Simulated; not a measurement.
The input, for the program:

```yaml
crystal:
  periodic: [false, false, false]
  atoms:
    - {symbol: Be, position_ang: [0.000000, 0.000000, 0.342582]}
    - {symbol: Be, position_ang: [0.000000, 0.000000, -2.417969]}
    - {symbol: H, position_ang: [0.000000, 0.000000, 2.075387]}
basis:
  gaussian: {orbitals: cc-pVDZ}
magnetization: {spin_polarized: true, initial_magnetization: 1}
correlation: {method: ccsdt_q, electrons: outside_noble_gas}
```

```sh
$ dft run in.yaml --threads 1 --pin off --events-out ev --progress --plain --max-ram 2393MiB
```

Output:

```
580 factors; integrals over basis functions are off by at most 2.1e-7 eV
mean field evaluation 1: about -807.3306 eV, gradient 5.4e0 eV
mean field evaluation 2: about -807.3532 eV, gradient 5.5e0 eV
mean field evaluation 4: about -808.4540 eV, gradient 1.7e0 eV
mean field evaluation 8: about -808.6723 eV, gradient 2.1e-1 eV
mean field evaluation 16: about -808.0477 eV, gradient 2.9e0 eV
mean field evaluation 32: about -806.3884 eV, gradient 2.2e0 eV
mean field evaluation 64: about -806.5192 eV, gradient 2.7e-4 eV
mean field -808.67557179 eV, -29.7182791232 hartree, gradient 1.9e-6 eV, S^2 0.841118; 3 other end points of the search recorded, 0 dependent functions left out
determinant -808.67557179 eV, -29.7182791232 hartree, with singles and doubles -810.93654294 eV, -29.8013682805 hartree
determinant -806.51919549 eV, -29.6390337559 hartree, with singles and doubles -809.18707438 eV, -29.7370764969 hartree
2 core orbitals not correlated: weight in the atoms' cores, before any rotation towards them, 1.000 or more for the frozen orbitals, at most 0.000 for the correlated occupied ones
reference -808.67557179 eV, -29.7182791232 hartree; 3, 2 occupied and 28, 29 virtual orbitals, 580 factors
second order -1.46736631 eV of doubles, -0.00000000 eV of singles
cycle   1  -1.88033578 eV  change   -4.1e-1 eV  update   8.0e-2
cycle   2  -2.22313382 eV  change   -3.4e-1 eV  update   4.7e-2
cycle   3  -2.27283172 eV  change   -5.0e-2 eV  update   2.0e-2
cycle   4  -2.29071161 eV  change   -1.8e-2 eV  update   9.8e-3
cycle   5  -2.29839879 eV  change   -7.7e-3 eV  update   6.1e-3
cycle   6  -2.29914677 eV  change   -7.5e-4 eV  update   3.2e-3
cycle   7  -2.30093786 eV  change   -1.8e-3 eV  update   1.8e-3
cycle   8  -2.30242916 eV  change   -1.5e-3 eV  update   9.3e-4
cycle   9  -2.30223401 eV  change    2.0e-4 eV  update   4.6e-4
cycle  10  -2.30197673 eV  change    2.6e-4 eV  update   2.2e-4
cycle  11  -2.30194924 eV  change    2.7e-5 eV  update   1.1e-4
cycle  12  -2.30199246 eV  change   -4.3e-5 eV  update   5.3e-5
cycle  13  -2.30203515 eV  change   -4.3e-5 eV  update   2.1e-5
cycle  14  -2.30203295 eV  change    2.2e-6 eV  update   9.4e-6
cycle  15  -2.30202595 eV  change    7.0e-6 eV  update   4.6e-6
cycle  16  -2.30202304 eV  change    2.9e-6 eV  update   2.2e-6
cycle  17  -2.30202176 eV  change    1.3e-6 eV  update   1.2e-6
cycle  18  -2.30202175 eV  change    7.8e-9 eV  update   6.3e-7
cycle  19  -2.30202207 eV  change   -3.2e-7 eV  update   3.3e-7
perturbative correction -0.00236806 eV, -0.0000870247 hartree
Total energy: -810.97996192 eV, -29.8029638986 hartree
```

For the same geometry and basis full CI lies 1.4 meV lower.

Ran on 1 thread of Arm Neoverse N1, shared host: 5 s wall, 0.17 GiB peak host memory.
